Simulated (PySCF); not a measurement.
Order these species by their calculated properties.

Species are written as SMILES; each is one conformer at its optimised geometry, gas phase, non-relativistic unless stated. Electronic properties by PySCF.

The conformers computed, where there is a choice (atom-mapped SMILES and torsion angles):
- `[CH3:1][C:2]#[C:3][c:4]1[cH:5][cH:6][c:7]([O:8][CH3:9])[cH:10][cH:11]1`: C6–C7–O8–C9 0°
- `[CH:1]#[C:2][c:3]1[cH:4][cH:5][cH:6][cH:7][c:8]1[CH:9]=[CH2:10]`: C7–C8–C9–C10 15°
- `[CH2:1][NH:2][C:3]([CH3:4])=[O:5]`: C1–N2–C3–C4 180°
- `[F:1][C@@H:2]([SiH3:3])[C@@H:4]1[CH2:5][CH2:6][NH:7]1`: F1–C2–C4–C5 -67°
- `[CH2:1]=[CH:2][c:3]1[cH:4][cH:5][cH:6][c:7]([C:8]([CH3:9])=[O:10])[cH:11]1`: C1–C2–C3–C4 0°, C6–C7–C8–C9 1°
- `[CH2:1]=[C:2]([CH3:3])[c:4]1[cH:5][cH:6][c:7]([CH:8]=[O:9])[cH:10][cH:11]1`: C1–C2–C4–C5 -145°, C6–C7–C8–O9 1°
- `[CH2:1]=[CH:2][CH2:3]/[CH:4]=[CH:5]/[C:6]([F:7])([F:8])[C:9]([F:10])([F:11])[F:12]`: C1–C2–C3–C4 -119°, C2–C3–C4–C5 -120°, C4–C5–C6–F7 10°, C5–C6–C9–F10 57°
- `[CH3:1][CH:2]([CH3:3])[O:4][SiH2:5][SiH:6]([F:7])[F:8]`: C1–C2–O4–Si5 -83°, C2–O4–Si5–Si6 -179°, O4–Si5–Si6–F7 -153°

The conformers of `CN[SiH2]C(=O)[Si@H](O)C[SiH3]` aren't listed.

Problem. Rank by smallest rotational constant, lowest first (GFN2-xTB).
A. `FC(F)(F)C#CC(F)(F)F`
B. `CC#Cc1ccc(OC)cc1`
C. `C(N[CH2])(=O)C` [radical]
D. `F[C@@H]([SiH3])[C@@H]1CCN1`
E. `c1c2-c(ccc2)cccc1`
F. `C#CC1=CC=CC=C1C=C`

Solution. B (0.416 GHz), A (0.537 GHz), F (0.785 GHz), E (0.883 GHz), D (1.327 GHz), C (3.025 GHz).

Problem. Give the two extremes of that set in cm⁻¹.

Solution. `CC#Cc1ccc(OC)cc1`: 0.0139 cm⁻¹; `[CH2]NC(C)=O` [doublet state]: 0.1009 cm⁻¹.

Problem. Rank by dipole moment, highest first (PBE0/pcSseg-1 at GFN2-xTB geometries).
A. `C=Cc1cccc(C(C)=O)c1`
B. `C=C(C)c1ccc(C=O)cc1`
C. `FC(F)(F)C#CC(F)(F)F`
D. `c1ccc2cccc-2cc1`

Solution. B (3.72 D), A (3.12 D), D (1.11 D), C (0.00 D).

Problem. Give the two extremes of that set in atomic units.

Solution. `FC(F)(F)C#CC(F)(F)F`: 0.00 au; `C=C(C)c1ccc(C=O)cc1`: 1.46 au.

Problem. Rank by HOMO energy, highest first (PBE0/pcSseg-1 at GFN2-xTB geometries).
A. `FC(F)(F)C#CC(F)(F)F`
B. `F[C@@H]([SiH3])[C@@H]1CCN1`
C. `CC#Cc1ccc(OC)cc1`
D. `C=C(C)c1ccc(C=O)cc1`
E. `C=Cc1cccc(C(C)=O)c1`
F. `C=CC/C=C/C(F)(F)C(F)(F)F`

Solution. C (-6.02 eV), B (-6.73 eV), E (-6.91 eV), D (-7.05 eV), F (-7.94 eV), A (-10.15 eV).

Problem. Rank by HOMO–LUMO gap, lowest first (PBE0/pcSseg-1 at GFN2-xTB geometries).
A. `COc1ccc(C#CC)cc1`
B. `FC(F)(F)C#CC(F)(F)F`
C. `C=C(C)c1ccc(C=O)cc1`
D. `C#Cc1ccccc1C=C`
E. `CN[SiH2]C(=O)[Si@H](O)C[SiH3]`
F. `c1ccccc2cccc-21`
G. `F[C@@H]([SiH3])[C@@H]1CCN1`
H. `CC(C)O[SiH2][SiH](F)F`

Solution. F (3.65 eV), E (4.34 eV), C (5.03 eV), D (5.29 eV), A (5.59 eV), H (7.49 eV), G (7.67 eV), B (8.81 eV).

Run times: 11 timed runs behind this (inputs of 10 to 22 atoms) took 19 s to 1.9 min of wall time each (median 52 s), on one thread of various AMD EPYC, Arm Neoverse and Intel Xeon processors (where recorded). Some hosts were shared with other jobs.
